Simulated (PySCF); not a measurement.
Geometries of 6 isomers of C5H7N, from PBE0-D3(BJ)/def2-SVP geometry optimisation, gas phase (PySCF). One conformer each, no zero-point energy, no frequencies.

**Question.** Which isomer lies lowest at this level?
A.
```xyz
13
angstrom
C     -0.928    1.468    0.155
C     -0.346    0.285   -0.061
C     -1.037   -1.027    0.147
C      1.085    0.212   -0.551
C      1.956   -0.529    0.358
N      2.626   -1.132    1.083
H     -1.966    1.531    0.493
H     -0.391    2.408    0.003
H     -2.079   -0.889    0.465
H     -0.515   -1.623    0.913
H     -1.031   -1.627   -0.778
H      1.124   -0.295   -1.533
H      1.501    1.220   -0.693
```
B.
```xyz
13
angstrom
C      2.296   -0.249   -0.704
C      1.069   -0.300   -0.259
C     -0.174   -0.342    0.186
C     -0.707   -1.446    1.052
C     -1.091    0.749   -0.184
N     -2.296    0.753    0.223
H      3.088    0.249   -0.132
H      2.574   -0.703   -1.662
H     -1.084   -1.030    1.999
H     -1.567   -1.925    0.560
H      0.062   -2.200    1.263
H     -0.650    1.536   -0.824
H     -2.788    1.579   -0.126
```
C.
```xyz
13
angstrom
C      1.713   -0.513    1.002
C      0.468   -0.169    0.264
C      0.102   -0.392   -1.050
C     -1.203    0.144   -1.236
C     -1.596    0.679   -0.030
N     -0.578    0.482    0.863
H      2.226    0.382    1.392
H      2.414   -1.030    0.333
H      1.518   -1.182    1.858
H      0.718   -0.892   -1.796
H     -1.789    0.139   -2.153
H     -2.516    1.182    0.261
H     -0.592    0.774    1.829
```
D.
```xyz
13
angstrom
C     -0.994   -1.233    1.429
C     -1.046   -0.064    0.776
C     -0.094    0.451   -0.212
C     -0.323    1.614   -0.851
C      1.144   -0.312   -0.511
N      1.925    0.015   -1.459
H     -0.195   -1.964    1.281
H     -1.774   -1.504    2.144
H     -1.892    0.603    0.980
H      0.396    1.981   -1.586
H     -1.223    2.201   -0.652
H      1.346   -1.171    0.153
H      2.728   -0.618   -1.492
```
E.
```xyz
13
angstrom
C      1.716    0.551    0.360
N      0.283    0.544    0.239
C     -0.501   -0.576    0.181
C     -1.806   -0.184   -0.032
C     -1.808    1.234   -0.112
C     -0.503    1.650    0.056
H      2.047    1.505    0.792
H      2.212    0.418   -0.615
H      2.041   -0.257    1.031
H     -0.066   -1.567    0.300
H     -2.667   -0.846   -0.109
H     -2.669    1.882   -0.263
H     -0.069    2.648    0.062
```
F.
```xyz
13
angstrom
C      2.131    0.336    0.445
C      1.293   -0.174   -0.464
C     -0.144   -0.369   -0.249
C     -0.928   -0.967   -1.170
N     -0.633    0.030    1.000
C     -1.648    0.781    1.072
H      1.770    0.629    1.434
H      3.195    0.459    0.228
H      1.665   -0.477   -1.448
H     -1.986   -1.157   -0.978
H     -0.503   -1.331   -2.107
H     -2.053    1.049    2.058
H     -2.159    1.190    0.179
```

**Answer.** C. That is `c1c[nH]c(c1)C` (2-methyl-1H-pyrrole), 7.3 kcal/mol below the next.

```json
{"SMILES": "Cc1ccc[nH]1", "atoms numbered as above": "[CH3:1][c:2]1[cH:3][cH:4][cH:5][nH:6]1", "E (Eh)": "-249.02853", "relative (kcal/mol)": "0.0", "relative (kJ/mol)": "0.0", "dipole (D)": "2.13"}
{"SMILES": "Cn1cccc1", "atoms numbered as above": "[CH3:1][n:2]1[cH:3][cH:4][cH:5][cH:6]1", "E (Eh)": "-249.01697", "relative (kcal/mol)": "7.3", "relative (kJ/mol)": "30.3", "dipole (D)": "2.24"}
{"SMILES": "C=C(C)CC#N", "atoms numbered as above": "[CH2:1]=[C:2]([CH3:3])[CH2:4][C:5]#[N:6]", "E (Eh)": "-248.98360", "relative (kcal/mol)": "28.2", "relative (kJ/mol)": "117.9", "dipole (D)": "3.62"}
{"SMILES": "[H]/N=C/C(=C)C=C", "atoms numbered as above": "[H]/[N:6]=[CH:5]/[C:3]([CH:2]=[CH2:1])=[CH2:4]", "E (Eh)": "-248.95529", "relative (kcal/mol)": "46.0", "relative (kJ/mol)": "192.3", "dipole (D)": "1.46"}
{"SMILES": "C=CC(=C)N=C", "atoms numbered as above": "[CH2:1]=[CH:2][C:3](=[CH2:4])[N:5]=[CH2:6]", "E (Eh)": "-248.94989", "relative (kcal/mol)": "49.3", "relative (kJ/mol)": "206.5", "dipole (D)": "1.31"}
{"SMILES": "[H]/N=C/C(C)=C=C", "atoms numbered as above": "[H]/[N:6]=[CH:5]/[C:3](=[C:2]=[CH2:1])[CH3:4]", "E (Eh)": "-248.94660", "relative (kcal/mol)": "51.4", "relative (kJ/mol)": "215.1", "dipole (D)": "1.71"}
```

As drawn, the lowest has an aromatic ring, which the highest lacks; the highest has cumulated double bonds, a C=N bond and a C=C bond outside aromatic rings, which the lowest lacks.

Run times: 6 timed runs behind this (PBE0-D3(BJ)/def2-SVP geometry optimisation; inputs of 13 atoms) took 18 s to 2.8 min of wall time each (median 46 s), on one thread of Arm Neoverse V1 or Intel Xeon Platinum 8488C (where recorded). Some hosts were shared with other jobs.
